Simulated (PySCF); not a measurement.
H$_{3}$P, charge -1, doublet, at the geometry of the source list (a state made from the parent by changing its charge; the spin is typed, not shown lowest) (in this run its highest filled SCF level lies above zero, so its values depend strongly on the basis, on diffuse functions most of all). Base run: CCSD(T)/aug-cc-pVDZ in PySCF.

Here is a job for PySCF.
```python
from pyscf import gto, scf, cc

mol = gto.Mole()
mol.atom = '''
    P     0.040100   -0.013800    0.574800
    H    -0.471100    1.063100   -0.134300
    H     1.130900   -0.125900   -0.274500
    H    -0.699900   -0.923400   -0.166000
'''
mol.basis = 'aug-cc-pvdz'
mol.charge = -1
mol.spin = 1
mol.verbose = 4
mol.build()

mf = scf.UHF(mol)
mf.kernel()

mycc = cc.CCSD(mf)
mycc.kernel()
et = mycc.ccsd_t()
print('E(CCSD(T)) = %.10f' % (mycc.e_tot + et))
```

Variants of this job, named by their change:

```json
[
 {"change": "base", "ΔE vs base (kcal/mol)": "0.000", "MP2 correlation (Eh)": "-0.15850", "CC correlation without the perturbative part (Eh)": "-0.18707", "basis functions": "54"},
 {"change": "cart = on", "ΔE vs base (kcal/mol)": "-4.43", "MP2 correlation (Eh)": "-0.16432", "CC correlation without the perturbative part (Eh)": "-0.19286", "basis functions": "56"},
 {"change": "cc.conv_tol = 1e-9", "ΔE vs base (kcal/mol)": "0.000", "MP2 correlation (Eh)": "-0.15850", "CC correlation without the perturbative part (Eh)": "-0.18707", "basis functions": "54"},
 {"change": "frozen = 4", "ΔE vs base (kcal/mol)": "4.86", "MP2 correlation (Eh)": "-0.15045", "CC correlation without the perturbative part (Eh)": "-0.17959", "basis functions": "54"},
 {"change": "cc.diis_space = 10", "ΔE vs base (kcal/mol)": "0.000", "MP2 correlation (Eh)": "-0.15850", "CC correlation without the perturbative part (Eh)": "-0.18707", "basis functions": "54"},
 {"change": "frozen = 5", "ΔE vs base (kcal/mol)": "5.63", "MP2 correlation (Eh)": "-0.14916", "CC correlation without the perturbative part (Eh)": "-0.17839", "basis functions": "54"},
 {"change": "cc.level_shift = 0.2", "ΔE vs base (kcal/mol)": "0.000", "MP2 correlation (Eh)": "-0.15850", "CC correlation without the perturbative part (Eh)": "-0.18707", "basis functions": "54"},
 {"change": "density fitting = JK and correlation", "ΔE vs base (kcal/mol)": "0.014", "MP2 correlation (Eh)": "-0.15837", "CC correlation without the perturbative part (Eh)": "-0.18711", "basis functions": "54"},
 {"change": "method = mp2", "ΔE vs base (kcal/mol)": "21.56", "MP2 correlation (Eh)": "-0.15850", "CC correlation without the perturbative part (Eh)": "-", "basis functions": "54"},
 {"change": "method = cisd", "ΔE vs base (kcal/mol)": "10.74", "MP2 correlation (Eh)": "-", "CC correlation without the perturbative part (Eh)": "-", "basis functions": "54"}
]
```

Open shells are given as the SCF converged; they aren't shown to be the lowest states, and a large step between rows can be another state.
